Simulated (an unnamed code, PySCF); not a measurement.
This PySCF input computes a CCSD(T)/cc-pVDZ energy:

```python
from pyscf import gto, scf, mp, cc as ccmod

mol = gto.M(
    atom='''
    C    -0.01841796   -0.01463781   -0.58537806
    O     0.13896265    0.04111335    0.57449014
    H    -1.00119339   -0.24107996   -1.08365280
    ''',
    basis='cc-pvdz',
    charge=0,
    spin=1,
    verbose=4,
)

mf = scf.UHF(mol)
mf.conv_tol = 1e-10
mf.max_cycle = 100
mf.kernel()
mo, _, stable, _ = mf.stability(return_status=True)
if not stable:
    mf.kernel(mf.make_rdm1(mo, mf.mo_occ))
mp2 = mp.MP2(mf, frozen=2).run()
cc = ccmod.CCSD(mf, frozen=2)
cc.max_cycle = 100
cc.kernel()
et = cc.ccsd_t()
print(f'E(CCSD(T)) = {cc.e_tot + et:.9f}')
```

Q: Write an input for the same energy in the unnamed code and say what it gives.

A: 
Unnamed-code input:
```yaml
crystal:
  periodic: [false, false, false]
  atoms:
    - {symbol: C, position_ang: [-0.01841796, -0.01463781, -0.58537806]}
    - {symbol: O, position_ang: [0.13896265, 0.04111335, 0.57449014]}
    - {symbol: H, position_ang: [-1.00119339, -0.24107996, -1.08365280]}
basis:
  gaussian:
    orbitals: cc-pVDZ
magnetization: {spin_polarized: true, initial_magnetization: 1}
correlation: {method: ccsd_t, electrons: outside_noble_gas}
```
It gives -113.57564 Eh, and PySCF -113.57564 Eh, a difference of 0.00 mEh.

It need not be the lowest isomer of its formula.
